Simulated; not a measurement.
Input file:

```yaml
crystal:
  periodic: [false, false, false]
  atoms:
    - {symbol: Al, position_ang: [0.000000, 0.000000, 0.543918]}
    - {symbol: Al, position_ang: [0.000000, 0.000000, -2.671082]}
    - {symbol: H, position_ang: [0.000000, 0.000000, 2.127165]}
basis:
  gaussian: {orbitals: cc-pVDZ}
magnetization: {spin_polarized: true, initial_magnetization: 3}
hamiltonian: {xc: {name: r2SCAN}}
output: {forces: true}
```

```sh
$ dft run in.yaml --threads 1 --pin off --events-out ev --progress --plain --max-ram 4096MiB --backend cpu
```

Log:

```
406 factors; integrals over basis functions are off by at most 1.1e-3 eV
mean field evaluation 1: about -13203.5058 eV, gradient 7.9e0 eV
mean field evaluation 2: about -13196.5016 eV, gradient 2.0e1 eV
mean field evaluation 4: about -13204.2798 eV, gradient 3.1e0 eV
mean field evaluation 8: about -13204.4396 eV, gradient 4.6e-2 eV
mean field evaluation 16: about -13204.4397 eV, gradient 7.0e-5 eV
mean field evaluation 32: about -13203.3749 eV, gradient 2.4e0 eV
mean field evaluation 64: about -13203.2174 eV, gradient 1.9e0 eV
mean field -13204.43965388 eV, -485.2542069896 hartree, gradient 1.7e-5 eV, S^2 3.764107; 9 other end points of the search recorded, 0 dependent functions left out
the calculation of the forces begins
reference -13204.43966940 eV, -485.2542075597 hartree; 15, 12 occupied and 26, 29 virtual orbitals, 406 factors
Total energy: -13204.43966940 eV, -485.2542075597 hartree
Atom 0 at     0.000000     0.000000     0.543918 Å, force    -0.000000     0.000000    -1.782507 eV/Å
Atom 1 at     0.000000     0.000000    -2.671082 Å, force    -0.000000    -0.000000     1.617086 eV/Å
Atom 2 at     0.000000     0.000000     2.127165 Å, force     0.000000    -0.000000     0.165421 eV/Å
Dipole moment:     0.000000    -0.000000    -0.259641 e Å
```

Forces (eV/Å):
```
Al   0.000  0.000 -1.783
Al   0.000  0.000  1.617
H    0.000  0.000  0.165
```

Ran on 1 thread of AMD EPYC 7R13, shared host: 7.5 s wall, 0.16 GiB peak host memory.
